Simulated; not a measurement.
Debugging a ranking of conformers of C5H9F, SMILES C=CC(C)CF (unnamed code through its Python package).

`conformers_c5h9f.py`
```python
import dft
from rdkit import Chem
from rdkit.Chem import AllChem


def main() -> None:
    rd = Chem.AddHs(Chem.MolFromSmiles("C=CC(C)CF"))
    ids = list(AllChem.EmbedMultipleConfs(rd, numConfs=20, randomSeed=10, pruneRmsThresh=0.4))
    field = [energy for _, energy in AllChem.MMFFOptimizeMoleculeConfs(rd)]
    distinct = {round(e, 2): i for i, e in zip(ids, field)}
    chosen = sorted(distinct.items())[:3]
    found = []
    for force_field, index in chosen:
        mol = dft.Crystal.molecule()
        for atom, xyz in zip(rd.GetAtoms(), rd.GetConformer(index).GetPositions()):
            mol = mol.atom(atom.GetSymbol(), xyz.round(5).tolist())
        job = (
            mol.calculation()
            .basis(gaussian="def2-SVP")
            .correlation("mp2")
            .charge(1)
        )
        found.append(job.run(threads=1, pin="off").report["free_energy_ev"])
    print("conformer   MMFF (kcal/mol)   this level (eV)")
    for (force_field, index), e in zip(chosen, found):
        print(f"{index:9d} {force_field - chosen[0][0]:17.2f} {(e - min(found)):17.3f}")


if __name__ == "__main__":
    main()
```

Output of `python conformers_c5h9f.py`:
```text
conformer   MMFF (kcal/mol)   this level (eV)
        2              0.00             0.000
        6              0.58             0.059
        0              0.85             0.144
```

No error stopped it. What is wrong with the input all the same?

The fault: the net charge is wrong for this system. The correction:

```diff
--- before
+++ after
@@ -20,3 +20,2 @@
             .correlation("mp2")
-            .charge(1)
         )
```

With that change:

Running `python conformers_c5h9f.py` prints:
```text
conformer   MMFF (kcal/mol)   this level (eV)
        2              0.00             0.000
        6              0.58             0.044
        0              0.85             0.012
```

The conformers keep their force-field geometries. The whole script took 5.2 s on 1 thread of AMD EPYC 9R45 96-Core Processor (Zen 5) (shared host), peak memory 0.38 GiB.
